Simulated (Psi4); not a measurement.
# SiH2O2 (SMILES O[Si]O): B3LYP/6-31G(d) (spherical functions), part 2 of 2

Psi4 1.11. Earlier steps stand in the parts before.

### 3 The distorted shape at the same level

job.py reads:

```python
import psi4

psi4.set_memory('2200 MB')
psi4.set_num_threads(1)
psi4.core.set_output_file('psi4.out', False)

geom = psi4.geometry("""
0 1
O     -1.875757    -0.005298    -0.457403
Si    -0.644557    -0.690998     0.385297
O      0.603443     0.287802    -0.113803
H     -1.664457     0.749202    -1.018503
H      1.901100    -0.013100     0.433400
symmetry c1
no_reorient
no_com
""")

options = {'basis': '6-31G*', 'puream': True, 'e_convergence': 1e-09, 'd_convergence': 1e-08, 'scf_type': 'pk', 'dft_radial_points': 99, 'dft_spherical_points': 590}
psi4.set_options(options)

energy_value, wavefunction = psi4.energy('B3LYP', molecule=geom, return_wfn=True)
psi4.oeprop(wavefunction, 'MAYER_INDICES', 'MULLIKEN_CHARGES', 'QUADRUPOLE', title='B3LYP')
print(f'total energy {energy_value:.8f} hartree = {energy_value * 27.211386:.5f} eV')
```

The run is started by

```bash
$ python job.py
```

psi4.out:

```text
=> Loading Basis Set <=

    Name: 6-31G*
    Role: ORBITAL
    Keyword: BASIS

         ---------------------------------------------------------
                                   SCF
                              RKS Reference
                        1 Threads,   2098 MiB Core
         ---------------------------------------------------------

  ==> Geometry <==

    Molecular point group: c1
    Full point group: C1

    Geometry (in Angstrom), charge = 0, multiplicity = 1:

       Center              X                  Y                   Z               Mass
    ------------   -----------------  -----------------  -----------------  -----------------
         O           -1.875757000000    -0.005298000000    -0.457403000000    15.994914619570
         SI          -0.644557000000    -0.690998000000     0.385297000000    27.976926534650
         O            0.603443000000     0.287802000000    -0.113803000000    15.994914619570
         H           -1.664457000000     0.749202000000    -1.018503000000     1.007825032230
         H            1.901100000000    -0.013100000000     0.433400000000     1.007825032230

  Running in c1 symmetry.

  Rotational constants: A =      0.81368  B =      0.20154  C =      0.16157 [cm^-1]
  Rotational constants: A =  24393.63427  B =   6041.95516  C =   4843.62301 [MHz]
  Nuclear repulsion =  101.538264293180021

  Charge       = 0
  Multiplicity = 1
  Electrons    = 32
  Nalpha       = 16
  Nbeta        = 16

  ==> Algorithm <==

  SCF Algorithm Type is PK.
  DIIS enabled.
  MOM disabled.
  Fractional occupation disabled.
  Guess Type is SAD.
  Energy threshold   = 1.00e-09
  Density threshold  = 1.00e-08
  Integral threshold = 1.00e-12

  ==> Primary Basis <==

  Basis Set: 6-31G*
    Blend: 6-31G*
    Number of shells: 24
    Number of basis functions: 50
    Number of Cartesian functions: 53
    Spherical Harmonics?: true
    Max angular momentum: 2

  ==> DFT Potential <==

   => LibXC <=

    Version 7.1.2

   => Composite Functional: B3LYP <=

    B3LYP Hyb-GGA Exchange-Correlation Functional

    Deriv               =              1
    GGA                 =           TRUE
    Meta                =          FALSE

    Exchange Hybrid     =           TRUE
    MP2 Hybrid          =          FALSE

   => Exchange Functionals <=

    0.0800   Slater exchange
    0.7200         Becke 88

   => Exact (HF) Exchange <=

    0.2000               HF

   => Correlation Functionals <=

    0.1900   Vosko, Wilk & Nusair (VWN5_RPA)
    0.8100   Lee, Yang & Parr

   => LibXC Density Thresholds  <==

    XC_HYB_GGA_XC_B3LYP:  1.00E-15

   => Molecular Quadrature <=

    Radial Scheme          =       TREUTLER
    Pruning Scheme         =           NONE
    Nuclear Scheme         =       TREUTLER

    Blocking Scheme        =         OCTREE
    BS radius alpha        =              1
    Pruning alpha          =              1
    Radial Points          =             99
    Spherical Points       =            590
    Total Points           =         280466
    Total Blocks           =           2064
    Max Points             =            256
    Max Functions          =             50
    Weights Tolerance      =       1.00E-15

  ==> Integral Setup <==

  Using in-core PK algorithm.
   Calculation information:
      Number of atoms:                   5
      Number of AO shells:              24
      Number of primitives:             65
      Number of atomic orbitals:        53
      Number of basis functions:        50

      Integral cutoff                 1.00e-12
      Number of threads:                 1

  Performing in-core PK
  Using 1626900 doubles for integral storage.
  We computed 43631 shell quartets total.
  Whereas there are 45150 unique shell quartets.

  ==> DiskJK: Disk-Based J/K Matrices <==

    J tasked:                  Yes
    K tasked:                  Yes
    wK tasked:                  No
    Memory [MiB]:             1222
    Schwarz Cutoff:          1E-12

  Cached 100.0% of DFT collocation blocks in 0.343 [GiB].

  Minimum eigenvalue in the overlap matrix is 3.7298461871E-02.
  Reciprocal condition number of the overlap matrix is 9.7964863135E-03.
    Using symmetric orthogonalization.

  ==> Pre-Iterations <==

  SCF Guess: Superposition of Atomic Densities via on-the-fly atomic UHF (no occupation information).

   -------------------------
    Irrep   Nso     Nmo
   -------------------------
     A         50      50
   -------------------------
    Total      50      50
   -------------------------

  ==> Iterations <==

                        Total Energy        Delta E     RMS |[F,P]|

   @RKS iter SAD:  -440.41970739057285   -4.40420e+02   0.00000e+00
   @RKS iter   1:  -440.72612624667272   -3.06419e-01   1.87129e-02 ADIIS/DIIS
   @RKS iter   2:  -439.44830842692369    1.27782e+00   3.68056e-02 ADIIS/DIIS
   @RKS iter   3:  -441.09297269921558   -1.64466e+00   3.22565e-03 ADIIS/DIIS
   @RKS iter   4:  -441.09519479825667   -2.22210e-03   2.91648e-03 ADIIS/DIIS
   @RKS iter   5:  -441.10349646557211   -8.30167e-03   5.04624e-04 ADIIS/DIIS
   @RKS iter   6:  -441.10377678107915   -2.80316e-04   1.70458e-04 ADIIS/DIIS
   @RKS iter   7:  -441.10381101553020   -3.42345e-05   3.00801e-05 DIIS
   @RKS iter   8:  -441.10381198468838   -9.69158e-07   3.72350e-06 DIIS
   @RKS iter   9:  -441.10381200167859   -1.69902e-08   2.70665e-07 DIIS
   @RKS iter  10:  -441.10381200179609   -1.17495e-10   4.94785e-08 DIIS
   @RKS iter  11:  -441.10381200180086   -4.77485e-12   1.44825e-08 DIIS
   @RKS iter  12:  -441.10381200180069    1.70530e-13   2.63317e-09 DIIS
  Energy and wave function converged.

  ==> Post-Iterations <==

   Electrons on quadrature grid:
      Ntotal   =   32.0000004752 ; deviation = 4.752e-07

    Orbital Energies [Eh]
    ---------------------

    Doubly Occupied:

       1A    -66.143093     2A    -19.176252     3A    -19.148844
       4A     -5.295607     5A     -3.655738     6A     -3.653689
       7A     -3.650026     8A     -1.011095     9A     -0.948852
      10A     -0.548465    11A     -0.466439    12A     -0.385297
      13A     -0.363274    14A     -0.356627    15A     -0.318624
      16A     -0.241448

    Virtual:

      17A     -0.086784    18A     -0.032627    19A      0.042200
      20A      0.085216    21A      0.137745    22A      0.219802
      23A      0.251528    24A      0.355330    25A      0.372685
      26A      0.584679    27A      0.613413    28A      0.617476
      29A      0.686985    30A      0.791025    31A      0.828012
      32A      0.923233    33A      0.948386    34A      0.975723
      35A      0.982550    36A      1.046581    37A      1.160385
      38A      1.210405    39A      1.404351    40A      1.477901
      41A      1.734444    42A      1.768908    43A      1.801158
      44A      1.865283    45A      1.917051    46A      1.973155
      47A      1.992596    48A      2.410627    49A      2.550371
      50A      2.647917

    Final Occupation by Irrep:
              A
    DOCC [    16 ]
    NA   [    16 ]
    NB   [    16 ]

  @RKS Final Energy:  -441.10381200180069

   => Energetics <=

    Nuclear Repulsion Energy =            101.5382642931800206
    One-Electron Energy =                -812.1753828172909380
    Two-Electron Energy =                 300.8325961527141317
    DFT Exchange-Correlation Energy =     -31.2992896304038446
    Empirical Dispersion Energy =           0.0000000000000000
    VV10 Nonlocal Energy =                  0.0000000000000000
    Total Energy =                       -441.1038120018006907

Computation Completed

Properties will be evaluated at   0.000000,   0.000000,   0.000000 [a0]

Properties computed using the SCF density matrix

 Multipole Moments:

 ------------------------------------------------------------------------------------
     Multipole            Electronic (a.u.)      Nuclear  (a.u.)        Total (a.u.)
 ------------------------------------------------------------------------------------

 L = 1.  Multiply by 2.5417464519 to convert [e a0] to [Debye]
 Dipole X            :         36.6621482          -35.8399164            0.8222317
 Dipole Y            :         12.9322754          -12.6192849            0.3129904
 Dipole Z            :         -0.5133384            0.4524137           -0.0609247
 Magnitude           :                                                    0.8818956

 ------------------------------------------------------------------------------------

	total time  =          8 seconds =       0.13 minutes

Properties will be evaluated at   0.000000,   0.000000,   0.000000 [a0]

Properties computed using the B3LYP density matrix

 Multipole Moments:

 ------------------------------------------------------------------------------------
     Multipole            Electronic (a.u.)      Nuclear  (a.u.)        Total (a.u.)
 ------------------------------------------------------------------------------------

 L = 1.  Multiply by 2.5417464519 to convert [e a0] to [Debye]
 Dipole X            :         36.6621482          -35.8399164            0.8222317
 Dipole Y            :         12.9322754          -12.6192849            0.3129904
 Dipole Z            :         -0.5133384            0.4524137           -0.0609247
 Magnitude           :                                                    0.8818956

 L = 2.  Multiply by 1.3450342976 to convert [e a0^2] to [Debye ang]
 Quadrupole XX       :       -171.7440889          154.4907378          -17.2533511
 Quadrupole XY       :        -25.2314606           22.9704687           -2.2609920
 Quadrupole XZ       :        -17.2404163           19.1293906            1.8889742
 Quadrupole YY       :        -46.8345320           28.2436768          -18.5908551
 Quadrupole YZ       :         17.1342178          -16.9223109            0.2119069
 Quadrupole ZZ       :        -35.5263086           18.1441727          -17.3821359
 Traceless XX        :        -87.0424458           87.5312087            0.4887629
 Traceless YY        :         37.8671112          -38.7158523           -0.8487411
 Traceless ZZ        :         49.1753346          -48.8153564            0.3599782

 ------------------------------------------------------------------------------------
  Mulliken Charges: (a.u.)
   Center  Symbol    Alpha    Beta     Spin     Total
       1     O     4.33939  4.33939  0.00000 -0.67878
       2    SI     6.72384  6.72384  0.00000  0.55231
       3     O     4.30006  4.30006  0.00000 -0.60011
       4     H     0.29188  0.29188  0.00000  0.41624
       5     H     0.34483  0.34483  0.00000  0.31034

   Total alpha = 16.00000, Total beta = 16.00000, Total charge =  0.00000

  Mayer Bond Indices:

  Irrep: 1 Size: 5 x 5

                 1                   2                   3                   4                   5

    1     0.00000000000000     1.08897906834623     0.02142055843507     0.75431650065657     0.02602961406681
    2     1.08897906834623     0.00000000000000     1.06030405732567     0.03712561507796     0.03862484650342
    3     0.02142055843507     1.06030405732567     0.00000000000000     0.01148822456087     0.82883779733459
    4     0.75431650065657     0.03712561507796     0.01148822456087     0.00000000000000     0.00049374947083
    5     0.02602961406681     0.03862484650342     0.82883779733459     0.00049374947083     0.00000000000000

  Atomic Valences:

 #  #
 Irrep: 1
      1:    1.890745741504682
      2:    2.225033587253278
      3:    1.922050637656199
      4:    0.803424089766236
      5:    0.893986007375646
```

Standard output:

```text
total energy -441.10381200 hartree = -12003.04609 eV
```

Wall time 9.6 s (1 thread of Intel Xeon Platinum 8259CL at 2.50GHz (Skylake/Cascade Lake), shared host); peak memory 0.58 GiB.

### 4 Outcome

What follows sums up all 2 parts.

Level: B3LYP/6-31G* (spherical functions).

```
                                                         quantity          value
                                        first shape: total energy  -441.18488 Eh
                                       first shape: dipole moment         2.00 D
                                         first shape: HOMO energy       -6.71 eV
                                         first shape: LUMO energy       -1.00 eV
                                       first shape: HOMO–LUMO gap        5.72 eV
                                    distorted shape: total energy  -441.10381 Eh
                                   distorted shape: dipole moment         2.24 D
                                     distorted shape: HOMO energy       -6.57 eV
                                     distorted shape: LUMO energy       -2.36 eV
                                   distorted shape: HOMO–LUMO gap        4.21 eV
energy change with the O3–H5 bond stretched from 0.960 to 1.440 Å       2.206 eV
```

**Reading.** With the O3–H5 bond stretched from 0.960 to 1.440 Å the energy rises by 2.21 eV (51 kcal/mol). The first shape isn't relaxed at this level, so the change isn't measured from a minimum.
